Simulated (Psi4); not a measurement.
**ClFO2S (sulfuryl chloride fluoride): MP2/aug-cc-pVDZ (density fitting, density fitting for correlation, sweep point 1)**

Wanted: the energy of ClFO2S (sulfuryl chloride fluoride). Input form: a Python script.

The calculation is run with Psi4 1.11.

### 1 The molecule

ClFO2S: 5 atoms, total charge 0, spin state singlet. SMILES: `O=S(=O)(F)Cl`. Geometry: relaxed at GFN2-xTB.

Bond lengths: O1–S2 1.409 Å, S2–O3 1.410 Å, S2–F4 1.624 Å, S2–Cl5 2.019 Å. Angles: O1–S2–O3 122.9°, O1–S2–F4 106.9°, O1–S2–Cl5 109.9°, O3–S2–F4 106.9°, O3–S2–Cl5 109.8°, F4–S2–Cl5 97.1°.

### 2 A single-point energy at MP2/aug-cc-pVDZ (density fitting, density fitting for correlation, sweep point 1)

Contents of job.py:

```python
import psi4

psi4.set_memory('1600 MB')
psi4.set_num_threads(1)
psi4.core.set_output_file('psi4.out', False)

geom = psi4.geometry("""
O     -0.106320    -0.174430     1.511240
S      0.117000    -0.138330     0.120060
O      1.169750    -0.836360    -0.505500
F     -1.260200    -0.622100    -0.592560
Cl     0.079760     1.771230    -0.533250
symmetry c1
""")

options = {'basis': 'aug-cc-pVDZ', 'reference': 'rhf', 'scf_type': 'df', 'num_frozen_docc': 13, 'guess': 'sad'}
psi4.set_options(options)

result, w = psi4.energy("mp2", return_wfn=True)
print(f'total energy {result:.8f} hartree = {result * 27.211386:.5f} eV')
```

Command:

```
$ python job.py
```

psi4.out:

```text
=> Loading Basis Set <=

    Name: AUG-CC-PVDZ
    Role: ORBITAL
    Keyword: BASIS

         ---------------------------------------------------------
                                   SCF
                              RHF Reference
                        1 Threads,   1525 MiB Core
         ---------------------------------------------------------

  ==> Geometry <==

    Molecular point group: c1
    Full point group: C1

    Geometry (in Angstrom), charge = 0, multiplicity = 1:

[... 96 lines left out ...]
   @DF-RHF iter   2: -1105.98512992557858   -1.06100e-01   4.90469e-03 ADIIS/DIIS
[... 3 lines left out ...]
   @DF-RHF iter   6: -1106.11922593672284   -2.83248e-05   1.28668e-05 DIIS
[... 3 lines left out ...]
   @DF-RHF iter  10: -1106.11922929275238   -2.30989e-09   8.91879e-08 DIIS
[... 26 lines left out ...]
    Final Occupation by Irrep:
[... 11 lines left out ...]
    Two-Electron Energy =                 757.3908046485764771
[... 17 lines left out ...]
 Dipole Z            :         -1.2283745            0.9008993           -0.3274751
[... 40 lines left out ...]
	-----------------------------------------------------------
	 ==================> DF-MP2 Energies <====================
	-----------------------------------------------------------
	 Reference Energy          =   -1106.1192292929988525 [Eh]
	 Singles Energy            =      -0.0000000000000000 [Eh]
	 Same-Spin Energy          =      -0.2576764555053381 [Eh]
	 Opposite-Spin Energy      =      -0.6524167610604491 [Eh]
	 Correlation Energy        =      -0.9100932165657872 [Eh]
	 Total Energy              =   -1107.0293225095647358 [Eh]
	-----------------------------------------------------------
	 ================> DF-SCS-MP2 Energies <==================
	-----------------------------------------------------------
	 SCS Same-Spin Scale       =       0.3333333333333333 [-]
	 SCS Opposite-Spin Scale   =       1.2000000000000000 [-]
	 SCS Same-Spin Energy      =      -0.0858921518351127 [Eh]
	 SCS Opposite-Spin Energy  =      -0.7829001132725389 [Eh]
	 SCS Correlation Energy    =      -0.8687922651076516 [Eh]
	 SCS Total Energy          =   -1106.9880215581065386 [Eh]
	-----------------------------------------------------------

	total time  =          0 seconds =       0.00 minutes
```

On the terminal:

```text
total energy -1107.02932251 hartree = -30123.80221 eV
```

Wall time 2.8 s (1 thread of Intel Xeon 6975P-C (Granite Rapids), shared host); peak memory 0.3 GiB.

### 3 Summary of results

At MP2/aug-cc-pVDZ (density fitting, density fitting for correlation, sweep point 1), 13 core orbitals frozen:

```
                                    quantity           value
                                total energy  -1107.02932 Eh
         HOMO energy (Hartree–Fock orbitals)       -14.11 eV
         LUMO energy (Hartree–Fock orbitals)         0.95 eV
       HOMO–LUMO gap (Hartree–Fock orbitals)        15.06 eV
correlation energy (13 core orbitals frozen)      -910.1 mEh
```
